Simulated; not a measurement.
Reactions of C3H4O2 (`O=CCC=O`).

Calculated with an electronic-structure code (gas phase, PBE0-D4/def2-TZVP geometries, no zero-point term in ΔE). CCSD(T)/CBS adds triple-zeta CCSD(T) − MP2 to the extrapolated MP2 energy (def2 sets, frozen cores). This one scheme is used for every species. Triplets are unrestricted, without spin–orbit coupling. One conformer a species, not always the lowest.

```
                                  reaction  HF/CBS(def2) (eV)
                    `O=CCC=O` → `C1=COCO1`               0.93
                    `O=CCC=O` → `OC1=CCO1`               1.37
  `O=CCC=O` → `O=CC=O` + `[CH2]` (triplet)               3.19
                   `O=CCC=O` → `C=CC(=O)O`              -0.70
     `O=CCC=O` + H₂ → acetaldehyde + `C=O`              -0.62
                    `O=CCC=O` → `O=C1CCO1`              -0.17
                   `O=CCC=O` → `O=C/C=C\O`               0.00
                   `O=CCC=O` → `CC(=O)C=O`              -0.18
                     `O=CCC=O` → `C=COC=O`               0.08
`O=CCC=O` + CH₃SH → `CSC=O` + acetaldehyde              -0.31
```

Give the CCSD(T)/CBS values in the same order. (Best estimate.)

Computed: 0.69, 1.03, 4.69, -0.77, -0.40, -0.37, -0.30, -0.20, 0.01, -0.47 eV.

Largest T1 diagnostic: 0.018, for `O=C/C=C\O`.

Wall-clock times of runs on species here (2 to 9 atoms): PBE0-D4/def2-TZVP relaxation (15 runs), 0.15 s to 2.1 min each; PBE0-D4/def2-TZVP vibrational analysis (15 runs), 0.15 s to 5.7 min each. They ran on 2 to 4 threads of various AMD EPYC, Arm Neoverse and Intel Xeon processors (where recorded). Some hosts were shared, and the program was a development build.
